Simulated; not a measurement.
Input file for the program: R-CCSD(T)/aug-cc-pVDZ on CH4 (SMILES C) with ghost functions, monomers drawn apart or pushed together.

Input:
```yaml
crystal:
  periodic: [false, false, false]
  atoms:
    - {symbol: C, position_ang: [0.05417364, 0.05640722, 0.16268498]}
    - {symbol: H, position_ang: [-0.12555833, -0.57143035, 1.03421359]}
    - {symbol: H, position_ang: [-0.57916204, 0.94176924, 0.21288607]}
    - {symbol: H, position_ang: [1.10137235, 0.35710060, 0.13704253]}
    - {symbol: H, position_ang: [-0.18084523, -0.50195570, -0.74246462]}
basis:
  gaussian:
    orbitals: aug-cc-pVDZ
    ghost_atoms:
      - {symbol: C, position_ang: [0.57662962, 1.18870876, 4.20244494]}
      - {symbol: Br, position_ang: [-0.07612412, -0.60107217, 4.65174140]}
      - {symbol: H, position_ang: [0.61245187, 1.26091085, 3.12152253]}
      - {symbol: H, position_ang: [1.56367714, 1.29671431, 4.63803551]}
      - {symbol: H, position_ang: [-0.11899713, 1.90652080, 4.62259317]}
magnetization: {spin_polarized: false}
correlation: {method: ccsd_t, electrons: outside_noble_gas}
scf: {lower_state_search: off}
```

Problem. Predict the final total energy.

Solution. -40.3958 hartree (reference determinant -40.1998, T1 diagnostic 0.007).

Problem. How many basis functions does it have, and what does it roughly cost on one machine?

Solution. 145 functions; roughly 11 core-seconds.
